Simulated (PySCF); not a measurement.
Molecule: `P[BH2-][PH3+]`, BH$_{7}$P$_{2}$.

Geometry:
```csv
atom,x (Å),y (Å),z (Å)
P1,1.697,0.669,0.557
B2,0.318,-0.616,-0.051
P3,-1.351,0.060,0.637
H4,2.813,-0.098,0.108
H5,1.710,1.531,-0.584
H6,0.131,-0.750,-1.248
H7,0.429,-1.672,0.553
H8,-2.526,-0.693,0.391
H9,-1.779,1.339,0.202
H10,-1.432,0.234,2.040
```

Spin–spin couplings on one PBE0-D3(BJ)/def2-SVP geometry, PySCF 2.14, gas phase, non-relativistic, equivalent pairs averaged (spin–dipole term only in couplings to heteroatoms); isotopes ³¹P, ¹H, ¹¹B; basis pcJ-1.

How do the couplings (Hz) change with the functional? Times are CPU seconds on shared hosts with different chips, so compare them loosely.

## Answers


```tsv
functional	functions	¹J(P3,H8)	¹J(P1,H4)	¹J(B2,H6)	¹J(P1,B2)	¹J(B2,P3)	²J(P1,P3)	²J(P3,H6)	core-s
HF	159	488.6	261.8	136.8	104.6	89.9	127.8	-42.0	11
LDA	159	279.2	132.5	94.7	1.7	-8.1	256.0	6.9	10
PBE	159	308.3	135.4	115.2	9.9	18.5	237.8	-0.3	15
KT2	159	366.5	178.6	121.5	12.0	-9.8	221.2	0.4	15
B3LYP	159	354.3	174.1	124.3	28.1	28.1	232.8	2.4	12
PBE0	159	338.7	158.9	116.4	25.9	28.2	205.3	-8.0	32
B97-2	159	350.9	193.6	117.8	39.6	53.0	206.0	-4.0	25
BHandHLYP	159	397.7	206.3	130.2	51.0	45.8	201.0	-5.5	24
CAM-B3LYP	159	351.1	164.8	120.1	31.1	25.4	219.9	-1.0	30
```

Hardware for the timed runs behind this: one thread of Arm Neoverse V1 (where recorded). Some machines were shared with other jobs.
